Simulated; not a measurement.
Relaxation of C$_{5}$H$_{11}$N (17 atoms, charge 0, multiplicity 1), to a largest force component of 0.02 eV/Å in at most 50 steps.

These are results of RKS PBE0-D4/STO-3G, not measurements.

```xyz
17
Properties=species:S:1:pos:R:3
C -0.179 -2.677 -0.970
C -0.549 -1.878 0.292
C 0.222 -0.602 0.333
N -0.255 0.553 0.270
C 0.606 1.663 0.317
C -0.193 2.974 0.235
H -0.453 -2.032 -1.861
H 0.877 -2.859 -1.047
H -0.792 -3.549 -0.982
H -0.276 -2.479 1.189
H -1.625 -1.645 0.364
H 1.370 -0.700 0.458
H 1.270 1.650 -0.511
H 1.135 1.671 1.296
H -0.913 3.021 1.063
H -0.748 3.035 -0.684
H 0.485 3.853 0.278
```

Problem. Where does it end, and by what steps?

Solution. The forces met the threshold. Limits of this set-up: minimal basis. After 6 steps the energy has fallen by 0.706 eV; H7 moved furthest, 0.13 Å.

```
step  energy less start (eV)  largest force component (eV/Å)  accepted
   0                  0.0000                           5.239       yes
   1                 -0.6037                           2.108       yes
   2                 -0.6784                           0.648       yes
   3                 -0.6990                           0.228       yes
   4                 -0.7036                           0.091       yes
   5                 -0.7053                           0.029       yes
   6                 -0.7055                           0.016       yes
```

```xyz
17
Properties=species:S:1:pos:R:3
C -0.202 -2.724 -0.982
C -0.536 -1.897 0.282
C 0.261 -0.594 0.334
N -0.360 0.553 0.289
C 0.601 1.737 0.342
C -0.195 3.055 0.266
H -0.464 -2.164 -1.889
H 0.869 -2.962 -1.020
H -0.766 -3.666 -0.981
H -0.301 -2.497 1.178
H -1.608 -1.653 0.304
H 1.362 -0.709 0.393
H 1.317 1.678 -0.497
H 1.183 1.703 1.281
H -0.907 3.117 1.098
H -0.758 3.106 -0.674
H 0.485 3.916 0.317
```

Whether the end is a true minimum wasn't checked by a vibrational analysis.

Run time: 27 s on 1 thread of Arm Neoverse V1, with other jobs on the host, peak memory 0.11 GiB.
